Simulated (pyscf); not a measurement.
6 silicon, germanium or tin steps of one kind (atom transfer, radical): reaction energy in kJ/mol, from the separated reactants or the lowest minimum found. Single points on ωB97X-D3(BJ)/def2-SVP structures (PySCF, gas phase). Functionals in def2-TZVP; the last column is ωB97M-D3(BJ)/def2-TZVP. Rows were drawn at random from the steps of this kind and element class whose saddle was verified and whose references are stable.

| step | PBE | r²SCAN | B3LYP-D3(BJ) | ωB97M-D3(BJ) |
|---|---|---|---|---|
| `[BrH]` + `[SiH2][Br]` [doublet] → `[Br][SiH2][Br]` + `[H]` [doublet] | -5.6 | -7.2 | -3.8 | -17.4 |
| `[CH3][Si]([Cl])[Cl]` [doublet] + `[ClH]` → `[CH3][Si]([Cl])([Cl])[Cl]` + `[H]` [doublet] | ___ | -21.9 | -16.7 | -35.6 |
| `[CH3][SiH][Cl]` [doublet] + `[ClH]` → `[CH3][SiH]([Cl])[Cl]` + `[H]` [doublet] | -23.6 | -28.1 | -24.2 | -40.6 |
| `[SiH3][Si]([SiH3])[SiH3]` [doublet] + `[F][CH2][F]` -> `[F][Si]([SiH3])([SiH3])[SiH3]` + `[CH2][F]` [doublet] | -49.1 | -61.9 | -67.0 | -64.1 |
| `[Cl][GeH3]` + `[SiH2][Cl]` [doublet] → `[GeH3]` [doublet] + `[Cl][SiH2][Cl]` | -45.0 | -50.1 | -50.0 | -62.2 |
| `[F][N][F]` [doublet] + `[F][Si][F]` [singlet] → `[F][Si]([F])[F]` [doublet] + `[N][F]` [triplet] | ___ | -180.6 | -152.1 | -135.6 |

Q: What belongs in the gaps?

A: 
- `[CH3][Si]([Cl])[Cl]` [doublet] + `[ClH]` → `[CH3][Si]([Cl])([Cl])[Cl]` + `[H]` [doublet], PBE: -15.3
- `[F][N][F]` [doublet] + `[F][Si][F]` [singlet] → `[F][Si]([F])[F]` [doublet] + `[N][F]` [triplet], PBE: -121.6

Differences from the last column (kJ/mol): PBE: mean +15.9, median +16.0, mean size 15.9, lower in 0 of 6; r²SCAN: mean +1.0, median +11.2, mean size 16.0, lower in 1 of 6; B3LYP-D3(BJ): mean +6.9, median +12.9, mean size 13.4, lower in 2 of 6. PBE is closest for row 1 (11.8 kJ/mol apart) and farthest for row 2 (20.3 kJ/mol). PBE, r²SCAN and M06-2X carry no added dispersion term. The last column is a level with limits of its own. An unrestricted DFT solution here is markedly spin-contaminated. Elements up to Kr have no core potential and no relativistic terms here.
